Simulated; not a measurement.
Input:

```yaml
crystal:
  periodic: [false, false, false]
  atoms:
    - { symbol: C, position_ang: [-0.62057, -0.00734, -0.80565] }
    - { symbol: Si, position_ang: [0.43405, 0.03344, 0.60343] }
    - { symbol: S, position_ang: [2.08752, -1.02533, 1.12498] }
    - { symbol: H, position_ang: [-1.47565, 0.64649, -0.90752] }
    - { symbol: H, position_ang: [-0.47139, -0.6877, -1.63026] }
    - { symbol: H, position_ang: [0.04603, 1.04044, 1.61502] }
total_charge: -1
basis:
  gaussian: { orbitals: def2-SVP }
hamiltonian:
  xc: pbe
  dispersion: d4
relax:
  f_tol: 0.015
  max_steps: 40
```

Launched with:

```bash
$ dft run input.yaml --threads 1 --pin off --max-ram 2048MiB --backend cpu --events-out ev --progress --plain --runs-dir out
```

Hardware: 1 thread of Intel(R) Xeon(R) Processor @ 2.50GHz (Skylake/Cascade Lake), on a shared host.

Q: Roughly how long does this run take, and how much memory?

A: 36 s, with a peak of 0.14 GiB, for 6 ionic steps.
